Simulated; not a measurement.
**SiH4O (built from SMILES O[SiH3]): search for a transition state**

Is there a first-order saddle for this 1,1-elimination, which should form O2–H3 and break Si1–O2, Si1–H3, and which two structures does it connect?

Program: an electronic-structure code, Gaussian basis. Level of theory: PBE0-D4, def2-SVP first, then def2-TZVP. These are calculated values, not measurements.

### Step 1. The system as given

The guess: 6 atoms, charge 0, spin multiplicity 1.

Atoms are counted from 1 here; the program's logs count them from 0.

Bond lengths: Si1–H4 1.469 Å, Si1–H5 1.462 Å, O2–H6 0.961 Å. Angles: H4–Si1–H5 104.0°.

As a file:

```xyz
6
H4OSi
Si   -0.94190    0.14350   -0.02400
O     1.03460   -0.34900   -0.39220
H     0.15120   -1.25020   -0.61570
H    -0.88510    0.46880    1.40750
H    -1.04690    1.44620   -0.67910
H     1.68810   -0.45930    0.30350
```

Distances that are to change: O2–H3 1.28 Å, Si1–O2 2.07 Å, Si1–H3 1.87 Å.

### Step 2. Relaxing the guess with the reacting distances held

hold/in.yaml reads:

```yaml
crystal:
  periodic: [false, false, false]
  atoms:
    - {symbol: Si, position_ang: [-0.941900, 0.143500, -0.024000]}
    - {symbol: O, position_ang: [1.034600, -0.349000, -0.392200]}
    - {symbol: H, position_ang: [0.151200, -1.250200, -0.615700]}
    - {symbol: H, position_ang: [-0.885100, 0.468800, 1.407500]}
    - {symbol: H, position_ang: [-1.046900, 1.446200, -0.679100]}
    - {symbol: H, position_ang: [1.688100, -0.459300, 0.303500]}
basis:
  gaussian: {orbitals: def2-SVP}
hamiltonian: {xc: pbe0, dispersion: d4}
relax: {f_tol: 0.08, max_steps: 120, escape_saddle: false, constraints: [{distance: [1, 2]}, {distance: [0, 1]}, {distance: [0, 2]}]}
```

On the command line:

```bash
> dft run in.yaml --threads 2 --pin off --events-out ev --progress --plain --max-ram 4352MiB
```

The runs that follow: Force constants to start from; Saddle search in the small basis; Saddle search in triple zeta; Vibrations at the point found; Relaxing after a step of 0.30 Å one way along the mode; Relaxing after a step of 0.30 Å the other way along the mode.

**Question.** What will these runs give? Wanted: imaginary mode; barrier from the start side; barrier from the end side; energy of the step; pairs that change; zero-point energy at the saddle.

**Answer**, as computed:

| quantity | value |
| --- | --- |
| imaginary mode | 1525i cm⁻¹ |
| barrier from the start side | 328.9 kJ/mol |
| barrier from the end side | 85.8 kJ/mol |
| energy of the step | +243.1 kJ/mol |
| pairs that change | O2–H3 formed, Si1–O2 loosened, Si1–H3 broken |
| zero-point energy at the saddle | 0.941 eV |

What this shows: One imaginary mode, 1525i cm⁻¹, makes this a first-order saddle. Going downhill both ways gives the intended start and end. A bond meant to break is only loosened at the end: the products stay bound as an adduct. At PBE0-D4/def2-TZVP the electronic barrier is 328.9 kJ/mol, about 133 kT at 298 K, and the step runs 243.1 kJ/mol uphill. The barrier is thin enough for tunnelling; the leading (Wigner) term alone is a factor of 3.3 at 298 K. A step off the saddle overshot and began above it in energy, so the link to its end is likely but not proven.

Time and hardware: 8 timed runs behind this (inputs of 6 atoms) needed 0.55 to 24 s of wall time each (median 6.4 s), on 2 threads of Arm Neoverse V1. Among them: PBE0-D4/def2-TZVP (2 runs), 8 to 11 s each; PBE0-D4/def2-SVP (2 runs), 4.7 to 15 s each; PBE0-D4/def2-TZVP vibrational analysis, 24 s. The times give a sense of scale, and aren't a controlled comparison. The hosts were shared, so the times are rough. The program was a development build.
